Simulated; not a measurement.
# C4H10S (2-methyl-2-propanethiol) at wB97X/6-31G(d) (spherical functions)

Aim: the energy change on altering one bond length of C4H10S (2-methyl-2-propanethiol) at wB97X/6-31G* (spherical functions), from 2 runs. 

The results are computed with an electronic-structure code.

54 further runs of the same task are left out: 54 set aside as unsound or not needed. Runs told in other sessions of the task aren't counted.

### Step 1. The system as given

The species is C4H10S (15 atoms), meant as a singlet with charge 0. As SMILES, `CC(C)(C)S`. The shape is that of a PBE0-D4/def2-TZVP optimisation. This is one conformer, not always the lowest.

Bond lengths: C1–C2 1.521 Å, C2–C3 1.524 Å, C2–C4 1.521 Å, C2–S5 1.836 Å, C1–H6 1.091 Å, C1–H7 1.093 Å, C1–H8 1.095 Å, C3–H9 1.092 Å, C3–H10 1.092 Å, C3–H11 1.093 Å, C4–H12 1.095 Å, C4–H13 1.091 Å, C4–H14 1.093 Å, S5–H15 1.343 Å. Some angles: C1–C2–C3 110.4°, C1–C2–C4 110.7°, C1–C2–S5 110.1°, C3–C2–C4 110.4°, C3–C2–S5 105.1°, C4–C2–S5 110.1°, C2–C1–H6 111.0°, C2–C1–H7 111.2°, C2–C1–H8 110.0°, C2–C3–H9 111.2°.

### Step 2. A single-point energy at wB97X/6-31G(d) (spherical functions)

Contents of in.yaml:

```yaml
crystal:
  periodic: [false, false, false]
  atoms:
    - {symbol: C, position_ang: [-1.294560, 0.271770, 0.558460]}
    - {symbol: C, position_ang: [0.117550, 0.180400, -0.000410]}
    - {symbol: C, position_ang: [1.065180, -0.394480, 1.045110]}
    - {symbol: C, position_ang: [0.142770, -0.669650, -1.261950]}
    - {symbol: S, position_ang: [0.763880, 1.861190, -0.359340]}
    - {symbol: H, position_ang: [-1.320920, 0.889740, 1.457310]}
    - {symbol: H, position_ang: [-1.980960, 0.705210, -0.172720]}
    - {symbol: H, position_ang: [-1.662210, -0.728010, 0.812930]}
    - {symbol: H, position_ang: [1.069950, 0.214040, 1.952100]}
    - {symbol: H, position_ang: [2.086870, -0.453240, 0.663460]}
    - {symbol: H, position_ang: [0.743520, -1.404280, 1.314200]}
    - {symbol: H, position_ang: [-0.201170, -1.684750, -1.036700]}
    - {symbol: H, position_ang: [1.151250, -0.729060, -1.674200]}
    - {symbol: H, position_ang: [-0.514930, -0.255640, -2.029860]}
    - {symbol: H, position_ang: [-0.166220, 2.196760, -1.268390]}
basis:
  gaussian:
    orbitals: 6-31G_st_-spherical.json
magnetization:
  spin_polarized: false
accuracy: high
hamiltonian:
  xc: {name: wB97X}
output: {orbitals: {seedname: orbitals}}
```

The basis set 6-31G* is read from a file made from the Basis Set Exchange's data (not shown).

Launch:

```console
dft run in.yaml --threads 1 --pin off --max-ram 3480MiB --events-out events.jsonl --progress --plain --runs-dir runs
```

What it wrote:

```text
Warning: RAYON_NUM_THREADS=1 ignored (pool sized by the plan → 1); use --threads N
Functional definition: wB97X
  name "wB97X"
  parameter omega = 0.3/bohr
  parameter cx = 0.157706
  parameter cx1 = 0.726479
  parameter cx2 = 1.04760
  parameter cx3 = -5.70635
  parameter cx4 = 13.2794
  parameter css1 = -4.33879
  parameter css2 = 18.2308
  parameter css3 = -31.7430
  parameter css4 = 17.2901
  parameter cos1 = 2.37031
  parameter cos2 = -11.3995
  parameter cos3 = 6.58405
  parameter cos4 = -3.78132
  exchange = spin_sum(e_x_unif_sr(omega)*poly(b97_u_x, 1 - cx, cx1, cx2, cx3, cx4)) + cx*exact_x_sr(omega)
      + exact_x_lr(omega)
  correlation = spin_sum(e_c_pw_same_spin*poly(b97_u_same, 1, css1, css2, css3, css4))
      + integral(e_c_pw_opposite_spin*poly(b97_u_opposite, 1, cos1, cos2, cos3, cos4))
2404 factors; integrals over basis functions are off by at most 3.7e-9 eV
424 factors; integrals over basis functions are off by at most 2.5e-9 eV
mean field evaluation 1: about -15142.2464 eV, gradient 3.3e1 eV
mean field evaluation 2: about -15143.9437 eV, gradient 2.1e1 eV
mean field evaluation 4: about -15144.9767 eV, gradient 1.1e0 eV
mean field evaluation 8: about -15145.2230 eV, gradient 7.0e-2 eV
mean field evaluation 16: about -15145.2230 eV, gradient 1.1e-5 eV
mean field -15145.22297926 eV, -556.5766786870 hartree, gradient 5.9e-8 eV, S^2 0.000000; 0 other end points of the search recorded, 0 dependent functions left out
reference -15145.22297675 eV, -556.5766785947 hartree; 25, 25 occupied and 69, 69 virtual orbitals, 2404 factors
Total energy: -15145.22297675 eV, -556.5766785947 hartree
```

Wall time 43 s (1 thread of Arm Neoverse V1, shared host); peak memory 0.67 GiB.

### Step 3. The distorted shape

Contents of job.yaml:

```yaml
crystal:
  periodic: [false, false, false]
  atoms:
    - {symbol: C, position_ang: [-1.805367, 0.301148, 0.749271]}
    - {symbol: C, position_ang: [-0.393257, 0.209778, 0.190401]}
    - {symbol: C, position_ang: [0.554373, -0.365102, 1.235921]}
    - {symbol: C, position_ang: [-0.368037, -0.640272, -1.071139]}
    - {symbol: S, position_ang: [0.253073, 1.890568, -0.168529]}
    - {symbol: H, position_ang: [-1.831727, 0.919118, 1.648121]}
    - {symbol: H, position_ang: [-2.491767, 0.734588, 0.018091]}
    - {symbol: H, position_ang: [-2.173017, -0.698632, 1.003741]}
    - {symbol: H, position_ang: [0.559143, 0.243418, 2.142911]}
    - {symbol: H, position_ang: [2.086870, -0.453240, 0.663460]}
    - {symbol: H, position_ang: [0.232713, -1.374902, 1.505011]}
    - {symbol: H, position_ang: [-0.711977, -1.655372, -0.845889]}
    - {symbol: H, position_ang: [0.640443, -0.699682, -1.483389]}
    - {symbol: H, position_ang: [-1.025737, -0.226262, -1.839049]}
    - {symbol: H, position_ang: [-0.677027, 2.226138, -1.077579]}
basis:
  gaussian: {orbitals: 6-31G_st_-spherical.json}
hamiltonian: {xc: {name: wB97X}}
accuracy: high
output: {orbitals: {seedname: orbitals}}
```

The basis set 6-31G* is read from a file made from the Basis Set Exchange's data (not shown).

Launch:

```console
dft run job.yaml --threads 1 --pin off --max-ram 3480MiB --events-out events.jsonl --progress --plain --runs-dir runs
```

What it wrote (excerpt; [...] marks lines left out):

```text
Warning: RAYON_NUM_THREADS=1 ignored (pool sized by the plan → 1); use --threads N
[... 2 set-up lines as earlier in the session ...]
[...]
      + exact_x_lr(omega)
[...]
      + integral(e_c_pw_opposite_spin*poly(b97_u_opposite, 1, cos1, cos2, cos3, cos4))
2412 factors; integrals over basis functions are off by at most 3.7e-9 eV
432 factors; integrals over basis functions are off by at most 2.1e-9 eV
[...]
mean field -15143.11139492 eV, -556.4990793937 hartree, gradient 2.0e-8 eV, S^2 0.000000; 0 other end points of the search recorded, 0 dependent functions left out
reference -15143.11139237 eV, -556.4990792999 hartree; 25, 25 occupied and 69, 69 virtual orbitals, 2412 factors
Total energy: -15143.11139237 eV, -556.4990792999 hartree
```

Wall time 46 s (1 thread of Arm Neoverse V1, shared host); peak memory 0.67 GiB.

### Step 4. What came out

Level: wB97X/6-31G* (spherical functions).

| quantity | value |
| --- | --- |
| first shape: total energy | -556.57668 Eh |
| first shape: HOMO energy | -9.01 eV |
| first shape: LUMO energy | 3.15 eV |
| first shape: HOMO–LUMO gap | 12.17 eV |
| distorted shape: total energy | -556.49908 Eh |
| distorted shape: HOMO energy | -9.03 eV |
| distorted shape: LUMO energy | 2.40 eV |
| distorted shape: HOMO–LUMO gap | 11.43 eV |
| energy change with the C3–H10 bond stretched from 1.092 to 1.638 Å | 2.112 eV |

With the C3–H10 bond stretched from 1.092 to 1.638 Å the energy rises by 2.11 eV (204 kJ/mol). The first shape isn't relaxed at this level, so the change isn't measured from a minimum.
